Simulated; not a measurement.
Cost and result for the atomization energy of C₃H₃NO, SMILES `CC(=O)C#N` (8 atoms, 7 bonds).

Charge 0, multiplicity 1. All single points use the PBE0-D4/def2-TZVP geometry. Program: an electronic-structure code. Hardware: A = 2 threads of an AMD EPYC 7R13 on a shared host; B = 2 threads of an AMD EPYC 7R13 on a shared host and a share of an NVIDIA H100 80 GB. Times are those of one run each, without the atoms' runs, and a repeat can differ threefold. Electronic energies, without spin–orbit coupling; frozen cores. CCSD(T)/CBS extrapolates def2-TZVPP and def2-QZVPP, and its time is that of the two runs behind it. T1 = 0.015. B3LYP takes the VWN-RPA correlation (the form of Gaussian; ORCA's B3LYP/G). HSE06 is the plane-wave form, built on full-range PBE exchange.

CCSD(T)/CBS is a level of theory with its own doubt, some kJ/mol a heavy atom from the limit and from the frozen cores, so smaller differences don't rank the functionals.

```json
{"level": "BLYP-D4/def2-TZVPP [A]", "functions": "197", "wall time": "1.5 s", "atomization (kcal/mol)": "885.0", "difference from CCSD(T)/CBS": "17.5", "per bond": "2.5"}
{"level": "revPBE-D4/def2-TZVPP [A]", "functions": "197", "wall time": "1.6 s", "atomization (kcal/mol)": "883.8", "difference from CCSD(T)/CBS": "16.3", "per bond": "2.3"}
{"level": "PBE-D4/def2-TZVPP (with forces) [A]", "functions": "197", "wall time": "2 s", "atomization (kcal/mol)": "911.5", "difference from CCSD(T)/CBS": "44.0", "per bond": "6.3"}
{"level": "PBE0-D4/def2-TZVPP [A]", "functions": "197", "wall time": "2.1 s", "atomization (kcal/mol)": "878.1", "difference from CCSD(T)/CBS": "10.6", "per bond": "1.5"}
{"level": "HSE06-D4/def2-TZVPP [A]", "functions": "197", "wall time": "2.4 s", "atomization (kcal/mol)": "879.1", "difference from CCSD(T)/CBS": "11.6", "per bond": "1.7"}
{"level": "B3LYP-D4/def2-TZVPP (with forces) [A]", "functions": "197", "wall time": "2.8 s", "atomization (kcal/mol)": "872.9", "difference from CCSD(T)/CBS": "5.4", "per bond": "0.8"}
{"level": "r2SCAN-D4/def2-TZVPP (with forces) [A]", "functions": "197", "wall time": "3.5 s", "atomization (kcal/mol)": "872.4", "difference from CCSD(T)/CBS": "4.9", "per bond": "0.7"}
{"level": "CCSD(T)/def2-SVP [A]", "functions": "85", "wall time": "3.5 s", "atomization (kcal/mol)": "830.2", "difference from CCSD(T)/CBS": "-37.3", "per bond": "-5.3"}
{"level": "B2PLYP/def2-TZVPP [A]", "functions": "197", "wall time": "4.2 s", "atomization (kcal/mol)": "867.0", "difference from CCSD(T)/CBS": "-0.5", "per bond": "-0.1"}
{"level": "ωB97M-V/def2-TZVPP (with forces) [A]", "functions": "197", "wall time": "7 s", "atomization (kcal/mol)": "874.1", "difference from CCSD(T)/CBS": "6.6", "per bond": "0.9"}
{"level": "CCSD(T)/def2-TZVPP [B]", "functions": "197", "wall time": "9 s", "atomization (kcal/mol)": "843.9", "difference from CCSD(T)/CBS": "-23.6", "per bond": "-3.4"}
{"level": "CCSD(T)/def2-QZVPP [B]", "functions": "375", "wall time": "13 s", "atomization (kcal/mol)": "857.9", "difference from CCSD(T)/CBS": "-9.6", "per bond": "-1.4"}
{"level": "CCSD(T)/CBS(def2)", "functions": "–", "wall time": "22 s", "atomization (kcal/mol)": "867.5", "difference from CCSD(T)/CBS": "0.0", "per bond": "0.0"}
```

From r2SCAN to r2SCAN0 (25 % exact exchange), in def2-TZVPP and without D4, the atomization energy moves by −25.7 kcal/mol: exact exchange takes away binding that semilocal exchange gives to molecules. Leaving LDA and LC-ωPBE aside and taking each functional with its dispersion term where it has one, the values, not all of them listed here, spread over 83.3 kcal/mol, from BHLYP-D4 to PBE-D4. LDA lies +112.2 kcal/mol from PBE without D4, its usual overbinding. The D4 term adds +4.9 kcal/mol with B3LYP and +2.6 kcal/mol with PBE0; it sums over pairs of atoms, weighted by their polarisabilities, and B3LYP, whose exchange is more repulsive, gets the larger term.
